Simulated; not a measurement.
# PBE0/6-31G(d) (spherical functions) run of C3H6S3 (1,3,5-trithiane)

Aim: the vertical singlet–triplet gap of C3H6S3 (1,3,5-trithiane) at PBE0/6-31G* (spherical functions), from 2 runs. 

The calculation is run with an electronic-structure code.

44 further runs of the same task are left out: 44 set aside as unsound or not needed. Runs told in other sessions of the task aren't counted.

## 1. The molecule

C3H6S3 has 12 atoms, charge 0, and is taken as a singlet. As SMILES, `C1SCSCS1`. The shape is that of a PBE0-D4/def2-TZVP optimisation. This is one conformer, not always the lowest.

Bond lengths: C1–S2 1.799 Å, S2–C3 1.799 Å, C3–S4 1.799 Å, S4–C5 1.799 Å, C1–S6 1.799 Å, C5–S6 1.799 Å, C1–H7 1.090 Å, C1–H8 1.094 Å, C3–H9 1.094 Å, C3–H10 1.090 Å, C5–H11 1.090 Å, C5–H12 1.094 Å. Some angles: C1–S2–C3 98.7°, S2–C1–S6 116.3°, S2–C3–S4 116.3°, C3–S4–C5 98.7°, S4–C5–S6 116.3°, C1–S6–C5 98.7°, S2–C1–H7 106.4°, S2–C1–H8 109.7°, S6–C1–H7 106.4°, S6–C1–H8 109.7°.

## 2. A single-point energy at PBE0/6-31G(d) (spherical functions)

The input, in.yaml:

```yaml
basis:
  gaussian: {orbitals: 6-31G_st_-spherical.json}
crystal:
  periodic: [false, false, false]
  atoms:
    - {symbol: C, position_ang: [-1.362140, -0.696780, 0.380560]}
    - {symbol: S, position_ang: [-0.934790, -0.946510, -1.349450]}
    - {symbol: C, position_ang: [0.801340, -0.480180, -1.270060]}
    - {symbol: S, position_ang: [1.146280, 1.238160, -0.862370]}
    - {symbol: C, position_ang: [0.496640, 1.254550, 0.815590]}
    - {symbol: S, position_ang: [-1.275890, 0.995650, 0.985620]}
    - {symbol: H, position_ang: [-2.401310, -1.008780, 0.488250]}
    - {symbol: H, position_ang: [-0.746540, -1.345630, 1.010120]}
    - {symbol: H, position_ang: [1.328610, -1.137870, -0.573110]}
    - {symbol: H, position_ang: [1.210010, -0.647210, -2.267000]}
    - {symbol: H, position_ang: [0.701390, 2.248450, 1.214380]}
    - {symbol: H, position_ang: [1.036410, 0.526140, 1.427480]}
hamiltonian: {xc: pbe0}
output: {orbitals: {seedname: orbitals}}
accuracy: high
```

The basis set 6-31G* is read from a file made from the Basis Set Exchange's data (not shown).

On the command line:

```
$ dft run in.yaml --threads 1 --pin off --max-ram 3480MiB --events-out events.jsonl --progress --plain --runs-dir runs
```

Log:

```text
Warning: RAYON_NUM_THREADS=1 ignored (pool sized by the plan → 1); use --threads N
Functional definition: PBE0
  name "PBE0"
  parameter a = 0.25
  parameter kappa = 0.804
  parameter beta = 0.06672455060314922
  exchange = (1 - a)*pbe_x(kappa = kappa, mu = beta*pi^2/3) + a*exact_x
  correlation = pbe_c(beta = beta)
2641 factors; integrals over basis functions are off by at most 3.4e-9 eV
mean field evaluation 1: about -35694.6248 eV, gradient 3.6e1 eV
mean field evaluation 2: about -35693.3787 eV, gradient 4.2e1 eV
mean field evaluation 4: about -35697.6624 eV, gradient 4.8e-1 eV
mean field evaluation 8: about -35698.0548 eV, gradient 9.5e-2 eV
mean field evaluation 16: about -35698.0549 eV, gradient 1.3e-5 eV
mean field -35698.05487848 eV, -1311.8793197733 hartree, gradient 2.8e-8 eV, S^2 0.000000; 0 other end points of the search recorded, 0 dependent functions left out
reference -35698.05488060 eV, -1311.8793198514 hartree; 36, 36 occupied and 72, 72 virtual orbitals, 2641 factors
Total energy: -35698.05488060 eV, -1311.8793198514 hartree
```

Wall time 17 s (1 thread of Arm Neoverse V2, shared host); peak memory 0.5 GiB.

## 3. The triplet, same level

The input, job.yaml:

```yaml
crystal:
  periodic: [false, false, false]
  atoms:
    - {symbol: C, position_ang: [-1.362140, -0.696780, 0.380560]}
    - {symbol: S, position_ang: [-0.934790, -0.946510, -1.349450]}
    - {symbol: C, position_ang: [0.801340, -0.480180, -1.270060]}
    - {symbol: S, position_ang: [1.146280, 1.238160, -0.862370]}
    - {symbol: C, position_ang: [0.496640, 1.254550, 0.815590]}
    - {symbol: S, position_ang: [-1.275890, 0.995650, 0.985620]}
    - {symbol: H, position_ang: [-2.401310, -1.008780, 0.488250]}
    - {symbol: H, position_ang: [-0.746540, -1.345630, 1.010120]}
    - {symbol: H, position_ang: [1.328610, -1.137870, -0.573110]}
    - {symbol: H, position_ang: [1.210010, -0.647210, -2.267000]}
    - {symbol: H, position_ang: [0.701390, 2.248450, 1.214380]}
    - {symbol: H, position_ang: [1.036410, 0.526140, 1.427480]}
basis:
  gaussian:
    orbitals: 6-31G_st_-spherical.json
magnetization:
  spin_polarized: true
  initial_magnetization: 2
hamiltonian:
  xc: pbe0
output: {orbitals: {seedname: orbitals}}
accuracy: high
```

The basis set 6-31G* is read from a file made from the Basis Set Exchange's data (not shown).

On the command line:

```
$ dft run job.yaml --threads 1 --pin off --max-ram 3480MiB --events-out events.jsonl --progress --plain --runs-dir runs
```

Log:

```text
Warning: RAYON_NUM_THREADS=1 ignored (pool sized by the plan → 1); use --threads N
Functional definition: PBE0
  name "PBE0"
  parameter a = 0.25
  parameter kappa = 0.804
  parameter beta = 0.06672455060314922
  exchange = (1 - a)*pbe_x(kappa = kappa, mu = beta*pi^2/3) + a*exact_x
  correlation = pbe_c(beta = beta)
2642 factors; integrals over basis functions are off by at most 3.4e-9 eV
mean field evaluation 1: about -35687.7004 eV, gradient 3.0e1 eV
mean field evaluation 2: about -35676.2975 eV, gradient 4.9e1 eV
mean field evaluation 4: about -35692.0575 eV, gradient 4.8e0 eV
mean field evaluation 8: about -35692.4639 eV, gradient 2.1e0 eV
mean field evaluation 16: about -35693.1010 eV, gradient 4.5e-1 eV
mean field evaluation 32: about -35693.1088 eV, gradient 2.3e-3 eV
mean field evaluation 64: about -35692.8219 eV, gradient 3.5e0 eV
mean field evaluation 96: about -35692.8186 eV, gradient 3.6e0 eV
mean field -35693.10892014 eV, -1311.6975591570 hartree, gradient 5.6e-8 eV, S^2 2.008330; 14 other end points of the search recorded, 0 dependent functions left out
reference -35693.10892233 eV, -1311.6975592375 hartree; 37, 35 occupied and 71, 73 virtual orbitals, 2642 factors
Total energy: -35693.10892233 eV, -1311.6975592375 hartree
```

It took 1.8 min on 1 thread of Arm Neoverse V2, shared host; peak memory 0.74 GiB.

## 4. What came out

At PBE0/6-31G* (spherical functions):

```
                                        quantity           value
                           singlet: total energy  -1311.87932 Eh
                            singlet: HOMO energy        -6.51 eV
                            singlet: LUMO energy         0.43 eV
                          singlet: HOMO–LUMO gap         6.94 eV
                           triplet: total energy  -1311.69756 Eh
     triplet: HOMO energy (highest over α and β)        -1.80 eV
                                   triplet: ⟨S²⟩           2.008
vertical energy of the triplet above the singlet        4.946 eV
```

At this shape the triplet lies 4.95 eV (114 kcal/mol) above the singlet.
